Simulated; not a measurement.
Someone proposes this structure and relaxes it. Hydrogen peroxide (intended: SMILES OO), flat 2D drawing taken as the geometry.

```xyz
4

O      0.5684     0.4273     0.0000
O     -0.5681    -0.4274     0.0000
H      1.4574     0.0490     0.0000
H     -1.4577    -0.0489     0.0000
```
Charge 0, spin multiplicity 1.

Task: Where does a relaxation with frozen-core CCSD(T)/def2-TZVP, restricted take it?

Result: After 5 energy evaluations the energy has fallen by 20.5 kcal/mol and the intended bonds are there. The end point (C2h): first-order saddle, 286i cm⁻¹. The lowest imaginary mode moves mainly H4, H3. The symmetry of the start probably held the run here.
Pushed off the saddle, the structure relaxes by a further 0.88 kcal/mol and now the bonds are those of the previous point (now against before: another conformation, H–O–O–H torsions 116° against 180°). The end point (C2): minimum.

Final geometry:
```xyz
4

O      0.5344     0.4962    -0.1584
O     -0.5344    -0.4962    -0.1584
H      1.2055     0.0127     0.3458
H     -1.2055    -0.0127     0.3458
```

Bonds are judged by distance (1.2 times the sum of covalent radii, 1.32 for bridging hydrogen, 1.5 where pieces are held stiffly; atoms across a flat four-ring of two O, N, S or halogen bridges, and doubly bridged s-block atoms, are not joined).
